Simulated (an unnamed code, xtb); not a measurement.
C3H6S2: 5 structures ranked

5 gas-phase structures of C3H6S2, from a drawn sample of its isomers (lower ones may exist). Each was relaxed with GFN2-xTB; where two conformers were screened, the lower at r2SCAN-D4/def2-SVP//GFN2-xTB is listed:

A. `CSC(C)=S`, a singlet
B. `C=CSSC`, a singlet
C. `SC1CSC1`, a singlet
D. `CC(=S)CS`, a singlet
E. `C1CSCS1`, a singlet

Estimate their order in r2SCAN-D4/def2-SVP//GFN2-xTB energy at these geometries, lowest first.

Calculated order at r2SCAN-D4/def2-SVP//GFN2-xTB: A (0.000), E (0.072), D (0.398), C (0.678), B (0.745) eV. CCSD(T)/def2-SVP + ΔMP2/def2-TZVPP after further relaxation puts E lowest instead.

Energies above the lowest of each column, in eV; the last columns are at r2SCAN-D4/def2-SVP geometries:

```
structure  GFN2-xTB  HF/STO-3G  r2SCAN-D4/def2-SVP//GFN2-xTB  r2SCAN-D4/def2-SVP  CCSD(T)/def2-SVP + ΔMP2/def2-TZVPP
        A     0.233      1.605                         0.000               0.000                               0.134
        E     0.000      0.000                         0.072               0.094                               0.000
        D     0.430      2.146                         0.398               0.414                               0.423
        C     0.300      1.021                         0.678               0.664                               0.574
        B     0.421      1.859                         0.745               0.729                               0.558
```

CCSD(T)/def2-SVP + ΔMP2/def2-TZVPP puts E lowest; r2SCAN-D4/def2-SVP//GFN2-xTB picks A, r2SCAN-D4/def2-SVP picks A. CCSD(T)/def2-SVP + ΔMP2/def2-TZVPP orders those it was run on as E (0.000), A (0.134), D (0.423), B (0.558), C (0.574) eV. Less than 1 kcal/mol parts B and C, so the order within that pair means little. Flexible structures stand in one conformer each, not always the lowest. The ΔMP2 step shifts differences by up to 0.344 eV, which makes them less sure. ΔMP2 is the change of the MP2 energy from the smaller to the larger basis.

Over these structures GFN2-xTB departs from r2SCAN-D4/def2-SVP//GFN2-xTB by 0.199 eV on average once a common shift is removed. The r2SCAN-D4/def2-SVP//GFN2-xTB energy: about 2.1 s on a shared host (unnamed code, xtb 6.7.1).

Hardware used for the timed runs behind this: 2 threads of AMD EPYC 7R43 (Zen 3). The machines were shared, and the unnamed code was a development build.
